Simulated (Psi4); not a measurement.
# CS (carbon monosulfide) at CCSD/cc-pVTZ

What is the vertical singlet–triplet gap of CS (carbon monosulfide) at CCSD/cc-pVTZ? 

The calculation is run with Psi4 1.11.

7 further runs of the same task are left out: 5 that didn't finish, 2 set aside as unsound or not needed.

## Step 1: The structure to begin with

CS: 2 atoms, total charge 0, spin state singlet. As SMILES, `[C-]#[S+]`. Geometry: the measured bond length.

Bond lengths: C1–S2 1.535 Å.

## Step 2: The energy at CCSD/cc-pVTZ

The input, cs_ase.py:

```python
import numpy as np
from ase.calculators.psi4 import Psi4
from ase import Atoms

a = Atoms(['C', 'S'], positions=[
    [0.000000, 0.000000, 0.000000],
    [0.000000, 0.000000, 1.534941],
])
calc = Psi4(atoms=a, method='ccsd', basis='cc-pVTZ', memory='1600MB', num_threads=1, charge=0, multiplicity=1, label='psi4-calc')
calc.psi4.set_options({'puream': True, 'e_convergence': 1e-09, 'd_convergence': 1e-08, 'scf_type': 'pk', 'num_frozen_docc': 6})
a.calc = calc

print(f'energy: {a.get_potential_energy():.6f} eV')
```

Started as:

```sh
$ python cs_ase.py
```

psi4-calc.dat:

```text
[...]
  Running in c1 symmetry.
[...]
  Nuclear repulsion =   33.096394079199136
[...]
  Multiplicity = 1
[...]
  Nalpha       = 11
  Nbeta        = 11
[...]
    Number of basis functions: 64
[...]
   @RHF iter   1:  -435.33507055874958   -6.42811e-01   2.34519e-03 ADIIS/DIIS
[...]
   @RHF iter  10:  -435.35268716284190   -2.89901e-12   1.88205e-09 DIIS
[...]
    Orbital Energies [Eh]
    ---------------------
    Doubly Occupied:
       1A    -91.998969     2A    -11.354024     3A     -9.006257
       4A     -6.686303     5A     -6.685255     6A     -6.685255
       7A     -1.100184     8A     -0.691118     9A     -0.469410
      10A     -0.461945    11A     -0.461945
[...]
  @RHF Final Energy:  -435.35268716284190
   => Energetics <=
    Nuclear Repulsion Energy =             33.0963940791991362
    One-Electron Energy =                -665.6968330084288255
    Two-Electron Energy =                 197.2477517663876938
    Total Energy =                       -435.3526871628419599
[...]
 Multipole Moments:
 ------------------------------------------------------------------------------------
     Multipole            Electronic (a.u.)      Nuclear  (a.u.)        Total (a.u.)
 ------------------------------------------------------------------------------------
 L = 1.  Multiply by 2.5417464519 to convert [e a0] to [Debye]
 Dipole X            :         -0.0000000            0.0000000           -0.0000000
 Dipole Y            :         -0.0000000            0.0000000           -0.0000000
 Dipole Z            :          0.6020139            0.0110540            0.6130678
 Magnitude           :                                                    0.6130678
[...]
      * MP2 total energy                      = -435.655485617966292
[...]
      * CCSD total energy                     = -435.671397599597356
```

Standard output:

```text
energy: -11855.222580 eV
```

Run time: 4.8 s. Hardware: 1 thread of Intel Xeon 6975P-C (Granite Rapids), shared host; peak memory 0.46 GiB.

## Step 3: The triplet at the same level

The input, calc.in:

```
memory 1.6 GB

molecule {
  0 3
  C      0.000000     0.000000     0.000000
  S      0.000000     0.000000     1.534941
  symmetry c1
}

set {
  basis cc-pVTZ
  reference uhf
  puream true
  e_convergence 1e-09
  d_convergence 1e-08
  scf_type pk
  num_frozen_docc 6
  maxiter 200
}

E, wfn = energy("ccsd", return_wfn=True)
print_variables()
```

Started as:

```sh
$ psi4 -i calc.in -o calc.out -n 1
```

calc.out:

```text
[...]
  Running in c1 symmetry.
[...]
  Nuclear repulsion =   33.096394079199136
[...]
  Multiplicity = 3
[...]
  Nalpha       = 12
  Nbeta        = 10
[...]
    Number of basis functions: 64
[...]
   @UHF iter   1:  -435.22233929627419   -5.30080e-01   2.86246e-03 ADIIS/DIIS
[...]
   @UHF iter  18:  -435.26982736869991   -2.22258e-11   2.13509e-09 DIIS
[...]
   @S^2 Observed:                2.376082291E+00
[...]
    Orbital Energies [Eh]
    ---------------------
    Alpha Occupied:
       1A    -91.988599     2A    -11.345147     3A     -8.991598
       4A     -6.675817     5A     -6.673825     6A     -6.660879
       7A     -1.114008     8A     -0.764207     9A     -0.555789
      10A     -0.551877    11A     -0.482791    12A     -0.314925
    Alpha Virtual:
      13A      0.039903    14A      0.214721    15A      0.348025
      16A      0.392318    17A      0.393002    18A      0.419207
      19A      0.469845    20A      0.497495    21A      0.515467
      22A      0.527138    23A      0.533901    24A      0.604398
      25A      0.639386    26A      0.762830    27A      0.869762
[...]
  @UHF Final Energy:  -435.26982736869991
   => Energetics <=
    Nuclear Repulsion Energy =             33.0963940791991362
    One-Electron Energy =                -665.7769484424112534
    Two-Electron Energy =                 197.4107269945121743
    Total Energy =                       -435.2698273686999073
  UHF NO Occupations:
  HONO-2 :   10  A 1.8062923
  HONO-1 :   11  A 1.0000000
[...]
 Multipole Moments:
 ------------------------------------------------------------------------------------
     Multipole            Electronic (a.u.)      Nuclear  (a.u.)        Total (a.u.)
 ------------------------------------------------------------------------------------
 L = 1.  Multiply by 2.5417464519 to convert [e a0] to [Debye]
 Dipole X            :          0.0000000            0.0000000            0.0000000
 Dipole Y            :          0.0000000            0.0000000            0.0000000
 Dipole Z            :         -0.2212147            0.0110540           -0.2101608
 Magnitude           :                                                    0.2101608
[...]
      * MP2 total energy                      = -435.508185133896063
[...]
      * CCSD total energy                     = -435.547731522955132
[...]
```

It took 9.3 s on 1 thread of Intel Xeon 6975P-C (Granite Rapids), shared host; peak memory 0.42 GiB.

## Step 4: Outcome

Level: CCSD/cc-pVTZ, 6 core orbitals frozen.

```
                                                           quantity          value
                                              singlet: total energy  -435.67140 Eh
                       singlet: HOMO energy (Hartree–Fock orbitals)      -12.57 eV
                       singlet: LUMO energy (Hartree–Fock orbitals)        1.67 eV
                     singlet: HOMO–LUMO gap (Hartree–Fock orbitals)       14.24 eV
               singlet: correlation energy (6 core orbitals frozen)     -318.7 mEh
                                             singlet: T1 diagnostic          0.024
                                              triplet: total energy  -435.54773 Eh
triplet: HOMO energy (Hartree–Fock orbitals) (highest over α and β)       -8.57 eV
 triplet: LUMO energy (Hartree–Fock orbitals) (lowest over α and β)        0.50 eV
               triplet: correlation energy (6 core orbitals frozen)     -277.9 mEh
                         triplet: ⟨S²⟩ of the reference determinant          2.376
                                             triplet: T1 diagnostic          0.094
                   vertical energy of the triplet above the singlet       3.365 eV
```

What this shows: At this shape the triplet lies 3.37 eV (325 kJ/mol) above the singlet. The T1 diagnostic (singlet) of 0.024 is above the customary mark for such species, so a single reference may not serve. ⟨S²⟩ (triplet) is 2.38 where a pure triplet has 2.00: the reference is spin-contaminated. The T1 diagnostic (triplet) of 0.094 is above the customary mark for such species, so a single reference may not serve.
